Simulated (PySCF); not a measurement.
Predicted microwave data (PBE0-D3(BJ)/def2-SVP geometry optimisation, gas phase in PySCF) for one isomer of C4H5F:

| Quantity | Value |
| --- | --- |
| Rotational constants | A = 8863, B = 5801, C = 4326 MHz |
| Dipole components | \|μa\| = 0.98 D, \|μb\| = 0.00 D, \|μc\| = 0.36 D |
| Inertial defect | -27.32 u·Å² |
| κ | -0.35 |

Question: Which structure is it? (One computed conformer of each.)
A. `CC#CCF`
B. `C#C[C@H](C)F`
C. `FC=C1CC1`
D. `[CH2:1]=[C:2]=[CH:3][CH2:4][F:5]` with C2–C3–C4–F5 -126°
E. `[CH:1]#[C:2][CH2:3][CH2:4][F:5]` with C2–C3–C4–F5 -179°
F. `F[C@]12C[C@H]1C2`

Answer: F. It is F[C@]12C[C@H]1C2, an asymmetric top, point group Cs. The candidates at the same level (rigid rotor, commonest isotopes):

```csv
SMILES,A (MHz),B (MHz),C (MHz),μa (D),μb (D),μc (D),Δ (u·Å²),point group,rotor
C=C=CCF,21956,2229,2214,1.45,0.37,1.03,-21.47,C1,near-prolate asymmetric top
FC=C1CC1,15921,3170,2741,1.40,0.73,0.00,-6.83,Cs,near-prolate asymmetric top
C#CCCF,27121,2250,2134,1.06,0.35,0.00,-6.39,Cs,near-prolate asymmetric top
CC#CCF,25898,2023,1922,1.76,1.26,0.00,-6.41,near Cs,near-prolate asymmetric top
C#C[C@H](C)F,8911,3849,2898,0.45,1.63,0.61,-13.65,C1,asymmetric top
F[C@]12C[C@H]1C2,8863,5801,4326,0.98,0.00,0.36,-27.32,Cs,asymmetric top
```

`FC=C1CC1` has A 80 % too high; `C#C[C@H](C)F` has B 34 % too low; `CC#CCF` has A 192 % too high; `C=C=CCF` has A 148 % too high; `C#CCCF` has A 206 % too high. In the right answer the mirror of this Cs structure is the ac plane, so μb vanishes by symmetry. No structure here is proved a minimum.

Timing: 6 timed runs behind this (PBE0-D3(BJ)/def2-SVP geometry optimisation; inputs of 10 atoms) took 7.8 to 44 s of wall time each (median 23 s), on one thread of various Arm Neoverse processors (where recorded). Some hosts were shared with other jobs, which can slow a run.
